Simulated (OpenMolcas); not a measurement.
# C4H9Cl (1-chlorobutane): APF/def2-SVP, part 2 of 2

OpenMolcas 26.06.

## (3) The doublet cation

File job.inp:

```
&GATEWAY
  BasLib = $CurrDir
  Coord
  14
  angstrom
  C       -1.524400       0.759500       0.972100
  C       -0.619100       0.408500      -0.195200
  C        0.553200      -0.463500       0.220100
  C        1.473800      -0.851500      -0.912800
  Cl       2.323200       0.561500      -1.610000
  H       -1.939800      -0.138700       1.438100
  H       -0.976300       1.307300       1.743600
  H       -2.360800       1.385100       0.653500
  H       -0.238300       1.323100      -0.658700
  H       -1.195700      -0.111200      -0.969500
  H        1.135500       0.036600       1.001100
  H        0.177600      -1.396000       0.661200
  H        0.925600      -1.313600      -1.734800
  H        2.252500      -1.536300      -0.579900
  Basis = def2-SVP
  Group = NoSym

&SEWARD

&SCF
  UHF
  Charge = 1
  Spin = 2
  KSDFT = HYB_GGA_XC_APF
  PrOrbitals = 1 1
```

The basis set def2-SVP is read from a file made from the Basis Set Exchange's data (not shown).

Command:

```sh
$ export MOLCAS_MEM=1860
$ pymolcas job.inp > job.log
```

What it wrote:

```text
--- Start Module: gateway ---

                                              &GATEWAY

                       available to each process: 1.9 GB of memory, 1 thread

 Basis Set     1 Label: C.DEF2-SVP
 Basis set is read from library:.
 basistype.tbl is not found

 Basis Set     2 Label: CL.DEF2-SVP
 Basis set is read from library:.
 basistype.tbl is not found

 Basis Set     3 Label: H.DEF2-SVP
 Basis set is read from library:.
 basistype.tbl is not found

++    Symmetry information:
      ---------------------

                    Character Table for C1

                             E
                    a        1  x, y, xy, Rz, z, xz, Ry, yz, Rx, I
--

++    Basis set information:
      ----------------------

      Basis set label: C.DEF2-SVP.........

      Electronic valence basis set:
      ------------------
      Associated Effective Charge   6.000000 au
      Associated Actual Charge      6.000000 au
      Nuclear Model: Point charge

      Shell  nPrim  nBasis  Cartesian Spherical Contaminant
         s       7       3        X
         p       4       2        X
         d       1       1                 X

      Basis set label: CL.DEF2-SVP.........

      Electronic valence basis set:
      ------------------
      Associated Effective Charge  17.000000 au
      Associated Actual Charge     17.000000 au
      Nuclear Model: Point charge

      Shell  nPrim  nBasis  Cartesian Spherical Contaminant
         s      10       4        X
         p       7       3        X
         d       1       1                 X

      Basis set label: H.DEF2-SVP.........

      Electronic valence basis set:
      ------------------
      Associated Effective Charge   1.000000 au
      Associated Actual Charge      1.000000 au
      Nuclear Model: Point charge

      Shell  nPrim  nBasis  Cartesian Spherical Contaminant
         s       4       2        X
         p       1       1        X
--

++    Molecular structure info:
      -------------------------

                    ************************************************
                    **** Cartesian Coordinates / bohr, angstrom ****
                    ************************************************

     Center  Label                x              y              z                     x              y              z
        1      C1              -2.880699       1.435247       1.837003             -1.524400       0.759500       0.972100
        2      C2              -1.169929       0.771953      -0.368875             -0.619100       0.408500      -0.195200
        3      C3               1.045396      -0.875888       0.415929              0.553200      -0.463500       0.220100
[... 10 lines of this table left out ...]
       14      H14              4.256608      -2.903186      -1.095852              2.252500      -1.536300      -0.579900

                    ***************************************
                    *    InterNuclear Distances / bohr    *
                    ***************************************

               1 C1            2 C2            3 C3            4 C4            5 CL5           6 H6
    1 C1       0.000000
    2 C2       2.869248        0.000000
    3 C3       4.772318        2.870360        0.000000
    4 C4       7.352315        4.811489        2.854369        0.000000
[... 9 lines of this table left out ...]
   14 H14      8.852389        6.594123        4.087456        2.058108        4.418432        9.180450

               7 H7            8 H8            9 H9           10 H10          11 H11          12 H12
    7 H7       0.000000
    8 H8       3.333217        0.000000
    9 H9       4.749171        4.717023        0.000000
   10 H10      5.800317        4.716940        3.311298        0.000000
   11 H11      4.864231        7.111849        4.742175        5.775147        0.000000
   12 H12      5.919069        7.115528        5.765558        4.703804        3.319387        0.000000
   13 H13      8.980794        9.216631        5.813739        4.829485        5.779055        4.745851
   14 H14      9.240328       10.578820        7.167635        7.089063        4.713442        4.576581

              13 H13          14 H14
   13 H13      0.000000
   14 H14      3.350764        0.000000

                    *******************************************
                    *    InterNuclear Distances / angstrom    *
                    *******************************************

               1 C1            2 C2            3 C3            4 C4            5 CL5           6 H6
    1 C1       0.000000
    2 C2       1.518341        0.000000
    3 C3       2.525402        1.518929        0.000000
    4 C4       3.890678        2.546130        1.510467        0.000000
[... 9 lines of this table left out ...]
   14 H14      4.684482        3.489460        2.162989        1.089104        2.338134        4.858085

               7 H7            8 H8            9 H9           10 H10          11 H11          12 H12
    7 H7       0.000000
    8 H8       1.763863        0.000000
    9 H9       2.513153        2.496141        0.000000
   10 H10      3.069396        2.496097        1.752264        0.000000
   11 H11      2.574040        3.763428        2.509451        3.056076        0.000000
   12 H12      3.132237        3.765375        3.051002        2.489146        1.756544        0.000000
   13 H13      4.752432        4.877231        3.076498        2.555653        3.058144        2.511396
   14 H14      4.889771        5.598070        3.792949        3.751371        2.494246        2.421822

              13 H13          14 H14
   13 H13      0.000000
   14 H14      1.773148        0.000000

[... 90 lines left out ...]
      Nuclear repulsion energy =  225.42226512
[... 62 lines left out ...]
++ Convergence information
                               UHF [...]      iterations: Energy and convergence statistics
[... 30 lines left out ...]
       Convergence after  28 Iterations
[... 3 lines left out ...]
 *                                             SCF/KS-DFT Program, Final results                                             *
 *                                                       Final Results                                                       *
[... 85 lines left out ...]
                            H7                      H8                      H9                      H10                     H11                     H12
                     alpha        beta       alpha        beta       alpha        beta       alpha        beta       alpha        beta       alpha        beta
      1s           0.4430      0.4400      0.4442      0.4093      0.4611      0.4156      0.4414      0.4371      0.4345      0.4369      0.4302      0.4265
      2px          0.0035      0.0034      0.0058      0.0053      0.0031      0.0023      0.0037      0.0036      0.0034      0.0033      0.0027      0.0024
      2pz          0.0050      0.0048      0.0027      0.0026      0.0034      0.0030      0.0047      0.0044      0.0048      0.0048      0.0032      0.0032
[... 9 lines of this table left out ...]
      Charge            0.0927                  0.1216                  0.0989                  0.0986                  0.1059                  0.1196

                            H13                     H14
                     alpha        beta       alpha        beta
      1s           0.4139      0.3996      0.4296      0.3468
      2px          0.0035      0.0035      0.0052      0.0050
      2pz          0.0055      0.0053      0.0030      0.0028
[... 9 lines of this table left out ...]
      Charge            0.1632                  0.1986

      Total electronic charge=   49.000000

      Total            charge=    1.000000
--

++    Molecular orbitals:
      -------------------

      Title: Natural orbitals

      Molecular orbitals for symmetry species 1: a

          Orbital            1         2         3         4         5         6         7         8         9        10
          Energy         -101.8802  -10.4913  -10.4150  -10.3962  -10.3724   -9.7787   -7.5287   -7.5290   -7.5187   -0.6705
          Occ. No.          2.0000    2.0000    2.0000    2.0000    2.0000    2.0000    2.0000    2.0000    2.0000    2.0000

          Orbital           11        12        13        14        15        16        17        18        19        20
          Energy           -0.6873   -0.7123   -0.7092   -0.6326   -0.6865   -0.8601   -0.7886   -0.6799   -0.7131   -0.6654
          Occ. No.          2.0000    2.0000    2.0000    2.0000    2.0000    2.0000    2.0000    2.0000    2.0000    1.9999

          Orbital           21        22        23        24        25        26        27        28        29        30
          Energy           -0.6788   -0.7066   -0.9865   -0.6377   -0.5136    0.1484    0.3949    0.2478    0.2639    0.0781
          Occ. No.          1.9999    1.9999    1.9997    1.9996    1.0000    0.0004    0.0003    0.0001    0.0001    0.0001

          Orbital           31        32        33        34        35        36        37        38        39        40
          Energy            0.3975    0.4239    0.3718    0.5509    0.4508    0.6067    0.7182    0.4494    0.7057    0.5748
          Occ. No.          0.0000    0.0000    0.0000    0.0000    0.0000    0.0000    0.0000    0.0000    0.0000    0.0000

          Orbital           41        42        43        44        45        46        47        48        49        50
          Energy            1.3870    1.5431    1.2655    1.0013    1.4942    0.7812    0.9853    0.4852    0.6636    0.0741
          Occ. No.          0.0000    0.0000    0.0000    0.0000    0.0000    0.0000    0.0000    0.0000    0.0000    0.0000

          Orbital           51        52        53        54        55        56        57        58        59        60
          Energy            0.1806    0.1808    0.5791    0.4939    1.2146    0.3108    0.3651    0.3366    0.3617    0.3152
          Occ. No.          0.0000    0.0000    0.0000    0.0000    0.0000    0.0000    0.0000    0.0000    0.0000    0.0000

          Orbital           61        62        63        64        65        66        67        68        69        70
          Energy            0.3978    0.3423    0.6223    0.6639    0.4454    0.6310    1.2018    0.2877    1.5210    1.3523
          Occ. No.          0.0000    0.0000    0.0000    0.0000    0.0000    0.0000    0.0000    0.0000    0.0000    0.0000

          Orbital           71        72        73        74        75        76        77        78        79        80
          Energy            0.7149    1.8741    1.7545    1.0899    0.9238    2.6433    2.0453    2.0197    1.3449    1.4037
          Occ. No.          0.0000    0.0000    0.0000    0.0000    0.0000    0.0000    0.0000    0.0000    0.0000    0.0000

          Orbital           81        82        83        84        85        86        87        88        89        90
          Energy            1.3133    1.3684    1.3760    1.8233    0.7712    1.1055    1.2673    0.4321    1.6668    0.9310
          Occ. No.          0.0000    0.0000    0.0000    0.0000    0.0000    0.0000    0.0000    0.0000    0.0000    0.0000

          Orbital           91        92        93        94        95        96        97        98        99       100
          Energy            2.4954    0.5416    1.5933    2.6514    2.2506    1.8130    0.5793    2.2137    2.6874    1.5680
          Occ. No.          0.0000    0.0000    0.0000    0.0000    0.0000    0.0000    0.0000    0.0000    0.0000    0.0000

          Orbital          101       102       103       104       105       106       107       108       109       110
          Energy            2.1425    0.9541    2.2598    1.2198    2.1421    2.7651    1.7482    1.4566    2.4091    2.1815
          Occ. No.          0.0000    0.0000    0.0000    0.0000    0.0000    0.0000    0.0000    0.0000    0.0000    0.0000

          Orbital          111       112       113       114       115       116
          Energy            2.7018    1.6012    1.5654    2.5466    1.6209    1.2652
          Occ. No.          0.0000    0.0000    0.0000    0.0000    0.0000    0.0000

--

++    Molecular properties:
      ---------------------

      Charge (e):
                      =    1.0000
      Dipole Moment (debye):
      Origin of the operator (angstrom)=    0.8432    0.1893   -0.5837
                   X= -5.7322E-01               Y= -1.5693E+00               Z=  5.1245E-01           Total=  1.7475E+00
      Center of Charge (angstrom)
                     X=    0.72382651               Y=   -0.13740321               Z=   -0.47700361
      Quadrupole Moment (debye*angstrom):
      Origin of the operator (angstrom)=    0.8432    0.1893   -0.5837
                  XX= -2.3328E+01              XY= -2.6846E+00              XZ= -6.1671E+00              YY= -3.0241E+01
                  YZ=  1.2625E-01              ZZ= -3.1038E+01
      In traceless form (debye*angstrom)
                  XX=  7.3119E+00              XY= -4.0269E+00              XZ= -9.2507E+00              YY= -3.0585E+00
                  YZ=  1.8938E-01              ZZ= -4.2533E+00
--

--- Stop Module: scf /rc=_RC_ALL_IS_WELL_ ---
--- Module scf spent 1 minute 45 seconds ---

.##################.
.# Happy landing! #.
.##################.

    Timing: Wall=115.04 User=103.06 System=11.75
```

It took 1.9 min on 1 thread of Arm Neoverse N1, shared host; peak memory 0.75 GiB.

## (4) Results

This closing draws on all 2 parts.

Level: APF/def2-SVP.

| quantity | value |
| --- | --- |
| singlet C4H9Cl: total energy | -617.55176 Eh |
| singlet C4H9Cl: dipole moment | 1.90 D |
| singlet C4H9Cl: HOMO energy | -7.95 eV |
| singlet C4H9Cl: LUMO energy | 1.44 eV |
| singlet C4H9Cl: HOMO–LUMO gap | 9.39 eV |
| doublet cation: total energy | -617.16803 Eh |
| doublet cation: HOMO energy (highest over α and β) | -14.21 eV |
| doublet cation: LUMO energy (lowest over α and β) | -12.70 eV |
| doublet cation: ⟨S²⟩ | 0.752 |
| vertical ionisation energy (to the doublet cation) | 10.442 eV |

**Reading.** Removing an electron at fixed nuclei costs 10.44 eV (1007 kJ/mol). −ε(HOMO) before ionisation, 7.95 eV, is 2.49 eV below this ionisation energy. Mulliken charges (singlet C4H9Cl) run from -0.19 on Cl5 to +0.08 on H14.
